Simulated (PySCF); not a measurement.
## A survey of $^{29}$Si NMR shifts

Level of theory: PBE0/pcSseg-1 with gauge-including orbitals, geometry: GFN2-xTB, in PySCF 2.14.0 with density-fitted response routines (rapidly exchanging positions averaged, relativity neglected, no solvent, a single conformation).

Shieldings were converted by a linear fit to measured shifts: $^{29}$Si: δ = 279.94 − 0.822σ (rms 8.9 ppm, 72 shifts, 25.8 ppm with the 6 outliers that the fit left out vs TMS, solution or neat liquid). Occasional misses reach two or three times the rms, and more in compound classes unlike the fitted ones.

Task: Give the $^{29}$Si shifts of `C[C@@H]([SiH3])O[Si@@H](P)O[SiH3]`, `CN(CC(F)F)[SiH2][SiH3]`, `F[C@@H]1C[SiH2][Si@@](F)(S)C1`, `CCO[Si@H](O)[SiH2][SiH2]P`, `C/C=C\P=P/C[SiH3]`, `C=[Si]`.

Result: 
```tsv
compound	environment	δ (ppm)
[CH3:1][C@@H:2]([SiH3:3])[O:4][Si@@H:5]([PH2:6])[O:7][SiH3:8]	Si5: silicon bonded to 2 O, P, H	-19.8
[CH3:1][C@@H:2]([SiH3:3])[O:4][Si@@H:5]([PH2:6])[O:7][SiH3:8]	Si8: silicon bonded to O, 3 H	-42.3
[CH3:1][C@@H:2]([SiH3:3])[O:4][Si@@H:5]([PH2:6])[O:7][SiH3:8]	Si3: silicon bonded to C, 3 H	-59.4
[CH3:1][N:2]([CH2:3][CH:4]([F:5])[F:6])[SiH2:7][SiH3:8]	Si7: silicon bonded to N, Si, 2 H	-41.8
[CH3:1][N:2]([CH2:3][CH:4]([F:5])[F:6])[SiH2:7][SiH3:8]	Si8: silicon bonded to Si, 3 H	-111.4
[F:1][C@@H:2]1[CH2:3][SiH2:4][Si@@:5]([F:6])([SH:7])[CH2:8]1	Si5: silicon bonded to C, F, S, Si, in a 5-membered ring	48.8
[F:1][C@@H:2]1[CH2:3][SiH2:4][Si@@:5]([F:6])([SH:7])[CH2:8]1	Si4: silicon bonded to C, Si, 2 H, in a 5-membered ring	-73.3
[CH3:1][CH2:2][O:3][Si@H:4]([OH:5])[SiH2:6][SiH2:7][PH2:8]	Si4: silicon bonded to 2 O, Si, H	-20.4
[CH3:1][CH2:2][O:3][Si@H:4]([OH:5])[SiH2:6][SiH2:7][PH2:8]	Si7: silicon bonded to P, Si, 2 H	-80.9
[CH3:1][CH2:2][O:3][Si@H:4]([OH:5])[SiH2:6][SiH2:7][PH2:8]	Si6: silicon bonded to 2 Si, 2 H	-107.4
C/C=C\P=P/C[SiH3]	silicon bonded to C, 3 H	-70.8
C=[Si]	silicon bonded to C	638.7
```

Cost: 6 timed runs behind this (PBE0/pcSseg-1 NMR shielding; inputs of 4 to 21 atoms) took 1.9 s to 2.5 min of wall time each (median 67 s), on one thread of various Arm Neoverse and Intel Xeon processors (where recorded). Some hosts were shared with other jobs.
